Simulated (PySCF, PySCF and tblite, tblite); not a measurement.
**C4H9NO: a path driven as rotation about a bond, and NMR exchange**

Aim: the barrier and rate of rotation about a bond in C4H9NO (`CC(=O)N(C)C`), and what it does to NMR lines.

Programs: PySCF 2.14.0 with density-fitted response routines of our own, and tblite 0.8.0. All values are computed, except where a source is named. Atoms count from 0 throughout.

### Step 1. The starting structure

15 atoms, charge 0, multiplicity 1; geometry from: force field or distance geometry start.

Bonds of the start (Å): C0–C1 1.52, C0–H6 1.10, C0–H7 1.09, C0–H8 1.09, C1–N3 1.39, C1–O2 1.24, C4–H10 1.09, C4–H11 1.10, C4–H9 1.09, C5–H12 1.09, C5–H13 1.09, C5–H14 1.10, N3–C4 1.46, N3–C5 1.45.

### Step 2. GFN2-xTB relaxation, start minimum

Job settings and geometry (Å):

```
{"job": {"xc": "GFN2-xTB", "basis": "xTB", "kind": "relax"}, "charge": 0, "multiplicity": 1}
C      1.883000     0.308200     0.671600
C      0.858200    -0.668400     0.130500
O      1.150800    -1.874800     0.089700
N     -0.360600    -0.154900    -0.287100
C     -1.393200    -1.101300    -0.683100
C     -0.800500     1.204900    -0.046600
H      1.480100     0.826500     1.549900
H      2.152600     1.034500    -0.100600
H      2.784900    -0.229900     0.971700
H     -0.978600    -2.071700    -0.965500
H     -2.091900    -1.241100     0.139700
H     -1.930500    -0.692300    -1.550400
H      0.039300     1.898000     0.052300
H     -1.420500     1.530800    -0.880100
H     -1.377300     1.239300     0.886100
```

Launch:

```sh
$ OMP_NUM_THREADS=1 python ens_run.py task.json out
```

One launch serves the whole session.

Log:

```text
step      E/eV     max force
  0    -548.30414    2.059
  1    -548.35127    1.699
  2    -548.37686    0.376
  3    -548.38792    0.315
  4    -548.39677    0.294
  5    -548.40099    0.205
  6    -548.40501    0.142
  7    -548.40704    0.112
  8    -548.40829    0.076
  9    -548.40888    0.059
 10    -548.40938    0.069
 11    -548.40993    0.070
 12    -548.41066    0.074
 13    -548.41143    0.063
 14    -548.41213    0.068
 15    -548.41275    0.072
 16    -548.41335    0.065
 17    -548.41388    0.068
 18    -548.41427    0.049
 19    -548.41454    0.047
 20    -548.41479    0.046
 21    -548.41505    0.045
 22    -548.41531    0.045
 23    -548.41554    0.037
 24    -548.41575    0.041
 25    -548.41596    0.047
 26    -548.41619    0.039
 27    -548.41643    0.041
 28    -548.41667    0.039
 29    -548.41690    0.041
 30    -548.41710    0.034
 31    -548.41730    0.044
 32    -548.41755    0.054
 33    -548.41792    0.061
 34    -548.41844    0.064
 35    -548.41900    0.070
 36    -548.41953    0.068
 37    -548.42001    0.057
 38    -548.42044    0.061
 39    -548.42082    0.045
 40    -548.42112    0.033
 41    -548.42132    0.031
 42    -548.42143    0.036
 43    -548.42150    0.020
 44    -548.42157    0.016
 45    -548.42167    0.019
 46    -548.42171    0.020
 47    -548.42178    0.024
 48    -548.42186    0.030
 49    -548.42195    0.029
 50    -548.42201    0.015
 51    -548.42204    0.012
 52    -548.42206    0.011
 53    -548.42208    0.015
 54    -548.42210    0.012
 55    -548.42212    0.008
 56    -548.42213    0.008
 57    -548.42214    0.012
 58    -548.42217    0.019
 59    -548.42222    0.020
 60    -548.42226    0.013
 61    -548.42229    0.013
 62    -548.42232    0.016
 63    -548.42238    0.024
 64    -548.42246    0.028
 65    -548.42253    0.020
 66    -548.42258    0.020
 67    -548.42262    0.021
 68    -548.42266    0.024
 69    -548.42271    0.019
 70    -548.42275    0.011
 71    -548.42276    0.009
 72    -548.42277    0.010
 73    -548.42279    0.010
 74    -548.42281    0.009
 75    -548.42282    0.010
 76    -548.42285    0.010
 77    -548.42288    0.016
 78    -548.42294    0.021
 79    -548.42307    0.026
 80    -548.42322    0.025
 81    -548.42334    0.043
 82    -548.42344    0.027
 83    -548.42357    0.022
 84    -548.42368    0.018
 85    -548.42382    0.028
 86    -548.42389    0.027
 87    -548.42399    0.019
 88    -548.42409    0.020
 89    -548.42422    0.028
 90    -548.42437    0.034
 91    -548.42452    0.031
 92    -548.42467    0.028
 93    -548.42480    0.035
 94    -548.42486    0.043
 95    -548.42502    0.043
 96    -548.42512    0.025
 97    -548.42524    0.013
 98    -548.42527    0.012
 99    -548.42528    0.010
100    -548.42529    0.007
101    -548.42530    0.010
102    -548.42532    0.014
103    -548.42534    0.013
104    -548.42535    0.010
105    -548.42536    0.008
106    -548.42537    0.008
107    -548.42538    0.007
108    -548.42539    0.008
109    -548.42539    0.006
110    -548.42539    0.005
111    -548.42539    0.004
112    -548.42540    0.005
113    -548.42541    0.006
114    -548.42541    0.007
115    -548.42542    0.009
116    -548.42543    0.010
117    -548.42545    0.009
118    -548.42547    0.010
119    -548.42549    0.008
120    -548.42551    0.007
121    -548.42551    0.006
122    -548.42552    0.004
123    -548.42552    0.003
```

Gain 0.121 eV; displacement 0.22 Å root mean square.

### Step 3. Relaxed scan, rotation

Job settings and geometry (Å):

```
{"job": {"xc": "GFN2-xTB", "basis": "xTB", "coordinate": [["t", [0, 1, 3, 4], 0.25], ["t", [0, 1, 3, 5], 0.25], ["t", [2, 1, 3, 4], 0.25], ["t", [2, 1, 3, 5], 0.25]], "kind": "drive"}, "charge": 0, "multiplicity": 1}
C      1.830375     0.312016     0.704858
C      0.850942    -0.681310     0.117818
O      1.137895    -1.851613    -0.047362
N     -0.365092    -0.185041    -0.221888
C     -1.381218    -1.084263    -0.719206
C     -0.766497     1.182861    -0.002150
H      1.405976     0.810093     1.573174
H      2.102791     1.061787    -0.035055
H      2.724691    -0.229221     1.000434
H     -0.940512    -2.076616    -0.791337
H     -2.234575    -1.115736    -0.037554
H     -1.722071    -0.766765    -1.707060
H      0.009601     1.877441    -0.322239
H     -1.663279     1.381466    -0.586573
H     -0.993442     1.372891     1.052227
```

Log:

```text
point  coordinate     E/eV
  0     14.800     -548.38020
  1     29.000     -548.24727
  2     43.700     -548.07443
  3     59.100     -547.88194
  4     74.800     -547.73981
  5     90.600     -547.69113
  6    106.500     -547.74683
  7    122.100     -547.89471
  8    137.300     -548.09089
  9    151.900     -548.27246
 10    166.200     -548.38230
 11    180.500     -548.41809
```

The highest point is number 5, 15.9 kcal/mol above the first.

### Step 4. Nudged elastic band, leg 1

The job, as its differences from that of step 3:

```diff
@@ -1,2 +1,2 @@
-{"job": {"xc": "GFN2-xTB", "basis": "xTB", "coordinate": [["t", [0, 1, 3, 4], 0.25], ["t", [0, 1, 3, 5], 0.25], ["t", [2, 1, 3, 4], 0.25], ["t", [2, 1, 3, 5], 0.25]], "kind": "drive"}, "charge": 0, "multiplicity": 1}
+{"job": {"xc": "GFN2-xTB", "basis": "xTB", "kind": "neb"}, "charge": 0, "multiplicity": 1}
 C      1.830375     0.312016     0.704858
```

Log:

```text
image   E - E0 / eV
  0       0.0000
  1       0.1010
  2       0.4791
  3       0.7334
  4       0.4508
  5       0.0504
  6       0.0000
```

The highest point is number 3, 16.9 kcal/mol above the first.

### Step 5. Saddle search, leg 1

Job settings and geometry (Å):

```
{"job": {"xc": "GFN2-xTB", "basis": "xTB", "kind": "saddle"}, "charge": 0, "multiplicity": 1}
C      1.938546    -0.098125     0.786861
C      0.905558    -0.099314    -0.305407
O      1.155398    -0.216700    -1.472233
N     -0.436597     0.057113     0.203793
C     -1.236060    -1.116739    -0.115866
C     -1.036185     1.272963    -0.326770
H      1.471880     0.061389     1.752607
H      2.671769     0.680669     0.587205
H      2.465903    -1.050171     0.779054
H     -0.743057    -1.997707     0.292963
H     -2.210678    -1.006519     0.357342
H     -1.373729    -1.254562    -1.196390
H     -0.412910     2.120993    -0.045972
H     -1.139231     1.252411    -1.419680
H     -2.020608     1.394298     0.122492
```

Log:

```text
step      E/eV     max force
  0    -547.69209   0.0216
  1    -547.69273   0.0249
  2    -547.69305   0.1820
  3    -547.69337   0.0293
  4    -547.69418   0.0548
  5    -547.69527   0.0588
  6    -547.69665   0.0352
  7    -547.69850   0.0897
  8    -547.69748   0.0173
  9    -547.69867   0.0314
 10    -547.69995   0.0377
 11    -547.70133   0.0251
 12    -547.70324   0.0565
 13    -547.70213   0.0169
 14    -547.70325   0.0230
 15    -547.70439   0.0266
 16    -547.70557   0.0201
 17    -547.70717   0.0369
 18    -547.70879   0.0441
 19    -547.71040   0.0456
 20    -547.71198   0.0452
 21    -547.71410   0.0444
 22    -547.71631   0.1250
 23    -547.71528   0.0218
 24    -547.71672   0.0420
 25    -547.71806   0.0501
 26    -547.71936   0.0306
 27    -547.72067   0.0763
 28    -547.72001   0.0145
 29    -547.72080   0.0255
 30    -547.72150   0.0311
 31    -547.72213   0.0185
 32    -547.72273   0.0474
 33    -547.72243   0.0083
 34    -547.72278   0.0155
 35    -547.72306   0.0181
 36    -547.72329   0.0108
 37    -547.72344   0.0284
 38    -547.72338   0.0041
 39    -547.72347   0.0097
 40    -547.72351   0.0110
 41    -547.72352   0.0014
lowest wavenumbers (cm-1): -117.7 106.6 195.8 198.2 226.5 259.9
```

Point group Cs; 1 imaginary mode, 118i cm⁻¹, carried by O2, C0, C5, C4. Steps downhill from it reached both ends.

### Step 6. Saddle search, other pyramid

Job settings and geometry (Å):

```
{"job": {"xc": "GFN2-xTB", "basis": "xTB", "kind": "saddle"}, "charge": 0, "multiplicity": 1}
C      1.942226    -0.061014     0.765802
C      0.918578    -0.026823    -0.328570
O      1.164065    -0.030895    -1.501985
N     -0.424294     0.012330     0.202567
C     -0.616557     1.219572     0.992922
C     -0.689261    -1.185501     0.986190
H      1.813944     0.817313     1.394172
H      2.947621    -0.088973     0.355659
H      1.762576    -0.935262     1.387259
H     -0.423354     2.086374     0.362090
H     -1.652676     1.250454     1.326433
H      0.044581     1.262736     1.868411
H     -0.548564    -2.058850     0.350510
H     -0.032136    -1.273369     1.861354
H     -1.725434    -1.155657     1.319627
```

Log:

```text
step      E/eV     max force
  0    -547.40905   0.6609
  1    -547.51506   0.2173
  2    -547.57544   0.1260
  3    -547.59360   0.0682
  4    -547.59595   0.0732
  5    -547.59620   0.0512
  6    -547.59655   0.0084
  7    -547.59656   0.0020
lowest wavenumbers (cm-1): -133.0 50.8 204.7 225.9 254.7 258.0
```

Point group Cs; 1 imaginary mode, 133i cm⁻¹, carried by O2, C0, C5, C4. Steps downhill from it reached both ends.

### Step 7. DFT refinement, start: B3LYP-D3(BJ)/def2-SVP

Job settings and geometry (Å):

```
{"job": {"xc": "B3LYP", "basis": "def2-SVP", "kind": "refine"}, "charge": 0, "multiplicity": 1}
C      1.830375     0.312016     0.704858
C      0.850942    -0.681310     0.117818
O      1.137895    -1.851613    -0.047362
N     -0.365092    -0.185041    -0.221888
C     -1.381218    -1.084263    -0.719206
C     -0.766497     1.182861    -0.002150
H      1.405976     0.810093     1.573174
H      2.102791     1.061787    -0.035055
H      2.724691    -0.229221     1.000434
H     -0.940512    -2.076616    -0.791337
H     -2.234575    -1.115736    -0.037554
H     -1.722071    -0.766765    -1.707060
H      0.009601     1.877441    -0.322239
H     -1.663279     1.381466    -0.586573
H     -0.993442     1.372891     1.052227
```

Log:

```text
step      E/eV     max force
  0     -7827.00060   0.7067
  1     -7827.04693   0.1299
  2     -7827.04512   0.3655
  3     -7827.04415   0.2425
  4     -7827.04878   0.0275
  5     -7827.04966   0.0208
  6     -7827.05067   0.0377
  7     -7827.05164   0.0601
  8     -7827.05269   0.0672
  9     -7827.05379   0.0546
 10     -7827.05512   0.0420
 11     -7827.05632   0.0986
 12     -7827.05793   0.0412
 13     -7827.05734   0.2184
 14     -7827.05907   0.0537
 15     -7827.05962   0.0237
 16     -7827.05857   0.2318
 17     -7827.06010   0.0140
```

Wall time 3.2 min (1 thread of Intel Xeon Platinum 8488C, shared host); peak memory 0.57 GiB.

The energy fell by 0.059 eV, and the atoms moved 0.23 Å (root mean square).

DFT refinement, saddle of leg 1: B3LYP-D3(BJ)/def2-SVP:

Job settings and geometry (Å):

```
{"job": {"xc": "B3LYP", "basis": "def2-SVP", "kind": "refine"}, "charge": 0, "multiplicity": 1}
C      1.942226    -0.061014     0.765802
C      0.918578    -0.026823    -0.328570
O      1.164065    -0.030895    -1.501985
N     -0.424294     0.012330     0.202567
C     -1.165360    -1.167700    -0.218636
C     -1.092515     1.237368    -0.211959
H      1.813944     0.817313     1.394172
H      2.947621    -0.088973     0.355659
H      1.762576    -0.935262     1.387259
H     -0.637154    -2.055536     0.126862
H     -2.149361    -1.139683     0.246858
H     -1.284536    -1.226666    -1.308483
H     -0.511548     2.089677     0.138287
H     -1.207789     1.309439    -1.301438
H     -2.076452     1.266424     0.253604
```

Log:

```text
step      E/eV     max force
  0     -7826.25842   0.6273
  1     -7826.30090   0.1846
  2     -7826.30165   0.0150
  3     -7826.30167   0.0032
```

Wall time 47 s (1 thread of Intel Xeon Platinum 8488C, shared host); peak memory 0.56 GiB.

Gain 0.043 eV; displacement 0.03 Å root mean square.

DFT refinement: B3LYP-D3(BJ)/def2-SVP:

Job settings and geometry (Å):

```
{"job": {"xc": "B3LYP", "basis": "def2-SVP", "kind": "refine"}, "charge": 0, "multiplicity": 1}
C      2.084677    -0.065012     0.710550
C      0.930856    -0.027466    -0.267407
O      1.084395    -0.029029    -1.454323
N     -0.394580     0.011147     0.283678
C     -0.677959     1.225323     1.020244
C     -0.750945    -1.187749     1.013549
H      2.059467     0.815299     1.348983
H      3.022609    -0.090135     0.163766
H      2.008043    -0.947817     1.341422
H     -0.351837     2.081512     0.432432
H     -1.756635     1.292671     1.161760
H     -0.195942     1.259538     2.009459
H     -0.477964    -2.058763     0.420567
H     -0.271308    -1.256976     2.002030
H     -1.831565    -1.190108     1.155732
```

Log:

```text
step      E/eV     max force
  0     -7826.13665   0.6601
  1     -7826.17767   0.1270
  2     -7826.17399   0.1600
  3     -7826.17832   0.0161
  4     -7826.17791   0.0533
  5     -7826.17836   0.0068
```

It took 76 s on 1 thread of Intel Xeon Platinum 8488C, shared host; peak memory 0.59 GiB.

The energy fell by 0.042 eV, and the atoms moved 0.03 Å (root mean square).

(Part 1 of 3 ends here.)
